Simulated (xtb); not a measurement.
# C2HF2NO (SMILES Fc1[nH]oc1F): GFN2-xTB

Aim: the vertical singlet–triplet gap of C2HF2NO at GFN2-xTB, from 2 runs. 

The results are computed with xtb 6.7.1.

18 further runs of the same task are left out: 18 set aside as unsound or not needed.

### Step 1. The molecule

C2HF2NO has 7 atoms, charge 0, and is taken as a singlet. SMILES: `Fc1[nH]oc1F`. Geometry: relaxed at GFN2-xTB.

Bond lengths: F1–C2 1.319 Å, C2–N3 1.419 Å, N3–O4 1.427 Å, C2–C5 1.338 Å, O4–C5 1.391 Å, C5–F6 1.312 Å, N3–H7 1.018 Å. Angles: F1–C2–N3 128.1°, F1–C2–C5 141.0°, N3–C2–C5 90.7°, C2–N3–O4 87.9°, N3–O4–C5 88.3°, C2–C5–O4 92.8°, C2–C5–F6 142.5°, O4–C5–F6 124.6°, C2–N3–H7 120.3°, O4–N3–H7 111.8°.

### Step 2. Energy and gradient at GFN2-xTB

The input, input.inp:

```
$chrg 0
$spin 0
$end
```

The input, coord:

```
$coord angs
     0.1204500    -1.8055600     0.8725700  F
     0.0800100    -0.6124300     0.3105600  C
     0.1121500    -0.2930400    -1.0721200  N
     0.0316400     1.0834400    -0.7033700  O
     0.0956900     0.6868700     0.6286300  C
     0.2160400     1.5073400     1.6447100  F
    -0.6559800    -0.5666200    -1.6809800  H
$end
```

Run with:

```sh
xtb coord --grad --json --input input.inp > xtb.out
```

Output:

```text
* xtb version 6.7.1
[...]
          :  # basis functions                  25          :
[...]
          :  # electrons                        34          :
[...]
          :  Hamiltonian                  GFN2-xTB          :
[...]
          :  net charge                          0          :
          :  unpaired electrons                  0          :
[...]
   *** convergence criteria satisfied after 10 iterations ***
[...]
         ::                     SUMMARY                     ::
         :::::::::::::::::::::::::::::::::::::::::::::::::::::
         :: total energy             -21.121372425860 Eh    ::
         :: gradient norm              0.000792624423 Eh/a0 ::
         :: HOMO-LUMO gap              5.034306495043 eV    ::
         ::.................................................::
         :: SCC energy               -21.237493351054 Eh    ::
         :: -> isotropic ES            0.029249986249 Eh    ::
         :: -> anisotropic ES          0.000560665718 Eh    ::
         :: -> anisotropic XC         -0.003226009547 Eh    ::
         :: -> dispersion             -0.003292317504 Eh    ::
         :: repulsion energy           0.116120925194 Eh    ::
         :: add. restraining           0.000000000000 Eh    ::
         :: total charge              -0.000000000000 e     ::
         :::::::::::::::::::::::::::::::::::::::::::::::::::::
[...]
        17        2.0000           -0.4272048             -11.6248 (HOMO)
        18                         -0.2421975              -6.5905 (LUMO)
[...]
     #   Z          covCN         q      C6AA      α(0)
     1   9 F        0.784    -0.173    10.962     3.911
     2   6 C        2.858     0.173    24.290     8.078
     3   7 N        3.100    -0.096    23.102     7.139
     4   8 O        1.944    -0.200    17.311     5.619
     5   6 C        3.040     0.252    22.758     7.825
     6   9 F        0.785    -0.159    10.819     3.885
     7   1 H        0.860     0.204     1.086     1.633
[...]
     #   Z sym  total        # sym  WBO       # sym  WBO       # sym  WBO
 ---------------------------------------------------------------------------
     1   9 F    1.153 --     2 C    0.993
     2   6 C    3.845 --     5 C    1.601     3 N    1.051     1 F    0.993
                             4 O    0.111
     3   7 N    3.133 --     2 C    1.051     4 O    0.985     7 H    0.924
                             5 C    0.105
     4   8 O    2.164 --     5 C    1.000     3 N    0.985     2 C    0.111
     5   6 C    3.823 --     2 C    1.601     6 F    1.007     4 O    1.000
                             3 N    0.105
     6   9 F    1.172 --     5 C    1.007
     7   1 H    0.958 --     3 N    0.924
 ---------------------------------------------------------------------------
[...]
molecular dipole:
                 x           y           z       tot (Debye)
 q only:       -0.318      -0.310      -0.567
   full:       -0.583      -0.329      -0.585       2.260
molecular quadrupole (traceless):
[...]
          | TOTAL ENERGY              -21.121372425860 Eh   |
          | GRADIENT NORM               0.000792624423 Eh/α |
          | HOMO-LUMO GAP               5.034306495043 eV   |
           -------------------------------------------------
[...]
```

Standard error:

```text
normal termination of xtb
```

Run time: 0.03 s. Hardware: 1 thread of Intel Xeon Platinum 8488C (Sapphire Rapids), shared host.

### Step 3. The triplet, same level

The input, coord:

```
$coord
      0.227617511711     -3.412013901579      1.648918324565  f
      0.151196987231     -1.157324970505      0.586873345264  c
      0.211932784877     -0.553765343560     -2.026013172734  n
      0.059790934583      2.047404872465     -1.329176664278  o
      0.180827892865      1.297996183222      1.187938533723  c
      0.408256431964      2.848459776693      3.108051454433  f
     -1.239622543232     -1.070756616735     -3.176591820973  h
$end
```

Run with:

```sh
xtb coord --grad --uhf 2 --json --parallel 1 | tee coord.out
```

Output:

```text
* xtb version 6.7.1
[...]
          :  # basis functions                  25          :
[...]
          :  # electrons                        34          :
[...]
          :  Hamiltonian                  GFN2-xTB          :
[...]
          :  net charge                          0          :
          :  unpaired electrons                  2          :
[...]
   *** convergence criteria satisfied after 11 iterations ***
[...]
         ::                     SUMMARY                     ::
         :::::::::::::::::::::::::::::::::::::::::::::::::::::
         :: total energy             -20.933858830531 Eh    ::
         :: gradient norm              0.257975390939 Eh/a0 ::
         :: HOMO-LUMO gap              2.269513675686 eV    ::
         ::.................................................::
         :: SCC energy               -21.049979755722 Eh    ::
         :: -> isotropic ES            0.023469297652 Eh    ::
         :: -> anisotropic ES          0.000861728817 Eh    ::
         :: -> anisotropic XC         -0.003015420213 Eh    ::
         :: -> dispersion             -0.003298739059 Eh    ::
         :: repulsion energy           0.116120925191 Eh    ::
         :: add. restraining           0.000000000000 Eh    ::
         :: total charge               0.000000000000 e     ::
         :::::::::::::::::::::::::::::::::::::::::::::::::::::
[...]
        18        1.0000           -0.2320450              -6.3143 (HOMO)
        19                         -0.1486419              -4.0448 (LUMO)
[...]
     #   Z          covCN         q      C6AA      α(0)
     1   9 f        0.784    -0.149    10.724     3.868
     2   6 c        2.858     0.138    24.980     8.192
     3   7 n        3.100    -0.075    22.694     7.075
     4   8 o        1.944    -0.201    17.324     5.621
     5   6 c        3.040     0.224    23.259     7.910
     6   9 f        0.785    -0.132    10.554     3.838
     7   1 h        0.860     0.195     1.134     1.668
[...]
     #   Z sym  total        # sym  WBO       # sym  WBO       # sym  WBO
 ---------------------------------------------------------------------------
     1   9 f    1.211 --     2 c    1.077
     2   6 c    3.315 --     3 n    1.176     1 f    1.077     5 c    0.994
     3   7 n    3.192 --     2 c    1.176     4 o    0.974     7 h    0.918
     4   8 o    2.153 --     5 c    1.073     3 n    0.974
     5   6 c    3.233 --     6 f    1.109     4 o    1.073     2 c    0.994
     6   9 f    1.234 --     5 c    1.109
     7   1 h    0.961 --     3 n    0.918
 ---------------------------------------------------------------------------
[...]
molecular dipole:
                 x           y           z       tot (Debye)
 q only:       -0.295      -0.314      -0.506
   full:       -0.521      -0.342      -0.524       2.070
molecular quadrupole (traceless):
[...]
          | TOTAL ENERGY              -20.933858830531 Eh   |
          | GRADIENT NORM               0.257975390939 Eh/α |
          | HOMO-LUMO GAP               2.269513675686 eV   |
           -------------------------------------------------
[...]
```

Standard error:

```text
normal termination of xtb
```

Run time: 0.034 s. Hardware: 1 thread of Intel Xeon Platinum 8488C (Sapphire Rapids), shared host.

### Step 4. Results

At GFN2-xTB:

| quantity | value |
| --- | --- |
| singlet: total energy | -21.12137 Eh |
| singlet: dipole moment | 2.26 D |
| singlet: HOMO energy | -11.62 eV |
| singlet: LUMO energy | -6.59 eV |
| singlet: HOMO–LUMO gap | 5.03 eV |
| singlet: dispersion energy | -8.64 kJ/mol |
| singlet: largest force on an atom | 0.024 eV/Å |
| singlet: mean polarisability (D4 model) | 38.1 bohr³ |
| triplet: total energy | -20.93386 Eh |
| triplet: dipole moment | 2.07 D |
| triplet: HOMO energy (partly filled) | -6.31 eV |
| triplet: LUMO energy | -4.04 eV |
| triplet: dispersion energy | -8.66 kJ/mol |
| triplet: largest force on an atom | 9.309 eV/Å |
| triplet: mean polarisability (D4 model) | 38.2 bohr³ |
| vertical energy of the triplet above the singlet | 5.103 eV |

**Reading.** The method runs without spin polarisation, so open shells lack the exchange term that lowers high spin: such gaps come out too high and can have the wrong sign. At this shape the triplet lies 5.10 eV (492 kJ/mol) above the singlet. Mulliken charges (singlet) run from -0.20 on O4 to +0.25 on C5. Mulliken charges (triplet) run from -0.20 on O4 to +0.22 on C5.
